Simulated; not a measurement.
Diatomic AlCl, closed-shell singlet (the spin of the measured ground state).

```
level                                          bond energy D_e (kcal/mol)  minus CCSD(T)/CBS(aug-cc-pV(T+d)Z, aug-cc-pV(Q+d)Z)
---------------------------------------------  --------------------------  ---------------------------------------------------
SVWN5/def2-TZVPP                                                   135.04                                                12.25
PBE/def2-TZVPP                                                     121.19                                                -1.60
r2SCAN/def2-TZVPP                                                  120.52                                                -2.27
B97M-V/def2-TZVPP                                                  125.82                                                 3.03
B3LYP/def2-TZVPP                                                   117.47                                                -5.33
PBE0/def2-TZVPP                                                    119.06                                                -3.73
BHLYP/def2-TZVPP                                                   114.62                                                -8.18
CAM-B3LYP/def2-TZVPP                                               117.99                                                -4.80
wB97X-V/def2-TZVPP                                                 121.18                                                -1.61
wB97M-V/def2-TZVPP                                                 124.81                                                 2.02
B2PLYP/def2-TZVPP                                                  118.87                                                -3.93
CCSD/aug-cc-pV(T+d)Z                                               115.00                                                -7.79
CCSD/def2-TZVPP                                                    114.62                                                -8.17
CCSD/aug-cc-pV(Q+d)Z                                               117.74                                                -5.05
CCSD/def2-QZVPP                                                    117.30                                                -5.50
CCSD(T)/aug-cc-pV(T+d)Z                                            117.83                                                -4.96
CCSD(T)/def2-TZVPP                                                 117.28                                                -5.51
CCSD(T)/aug-cc-pV(Q+d)Z                                            120.77                                                -2.02
CCSD(T)/def2-QZVPP                                                 120.28                                                -2.52
CCSD(T)/CBS(aug-cc-pV(T+d)Z, aug-cc-pV(Q+d)Z)                      122.79                                                 0.00
```

 The comparison column counts from a level with limits of its own.

The rows run from 114.62 (BHLYP/def2-TZVPP) to 135.04 kcal/mol (SVWN5/def2-TZVPP). From def2-TZVPP to def2-QZVPP CCSD(T) changes by 2.99. The 11 functionals in def2-TZVPP without D3 or D4 span 20.43, from BHLYP to SVWN5.

D_e counts from the fitted minimum to each atom's lowest state at the same level, without counterpoise. The singlet is restricted.

Cores are frozen in the correlated methods. CBS: X⁻³ extrapolation of the correlation energy, Hartree–Fock from the larger set.

Programs: an electronic-structure code. Each number belongs to the level named beside it.
